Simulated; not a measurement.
Born–Oppenheimer molecular dynamics of ClFHSi (4 atoms, charge 0, multiplicity 2). It starts from a relaxed structure.

Level of theory: UKS PBE/def2-SVP.

| Property | Result |
| --- | --- |
| ensemble | NVT, Langevin thermostat |
| time step | 0.25 fs |
| steps asked | 150 |
| set temperature | 500 K |
| friction | 0.01 /fs |
| seed | 689035 |

First frame:

```xyz
4
Properties=species:S:1:pos:R:3
F -1.054 -0.377 1.110
Si -0.254 -0.259 -0.316
Cl 1.777 -0.513 0.039
H -0.468 1.149 -0.833
```

(1) What does the run give?

(2) What happens to the structure?

(3) How do temperature and energy run in time?

## Answers

(1) All steps were run.

```json
{
 "steps done": "150",
 "time covered": "37.5 fs",
 "mean temperature over the second half": "404 K",
 "spread of the potential energy over the second half": "2.8 meV per atom",
 "mean potential energy of the second half above the start": "29.7 meV per atom"
}
```

The mean temperature of the second half is 19 % below the set value. A run of 0.037 ps of so small a system gives no equilibrium averages.

(2) The same pairs are bonded in the first frame and the last. Pairs count as bonded within 1.25 times the sum of covalent radii (0.12 Å more for H–H). The details hang on the random start.

(3) 
| time (fs) | T (K) | potential energy less start (eV) |
| --- | --- | --- |
| 0 | 375 | 0.000 |
| 1.75 | 371 | 0.004 |
| 3.5 | 381 | 0.011 |
| 5.25 | 353 | 0.021 |
| 7 | 335 | 0.031 |
| 8.75 | 297 | 0.046 |
| 10.5 | 264 | 0.060 |
| 12.25 | 325 | 0.070 |
| 14 | 325 | 0.078 |
| 15.75 | 374 | 0.089 |
| 17.5 | 486 | 0.099 |
| 19.25 | 456 | 0.107 |
| 21 | 412 | 0.116 |
| 22.75 | 453 | 0.127 |
| 24.5 | 345 | 0.136 |
| 26.25 | 374 | 0.132 |
| 28 | 395 | 0.126 |
| 29.75 | 373 | 0.124 |
| 31.5 | 359 | 0.120 |
| 33.25 | 424 | 0.113 |
| 35 | 409 | 0.108 |
| 36.75 | 418 | 0.097 |

Run time: 2.9 min on 1 thread of Intel(R) Xeon(R) Platinum 8488C (Sapphire Rapids) (shared host), peak memory 0.13 GiB.
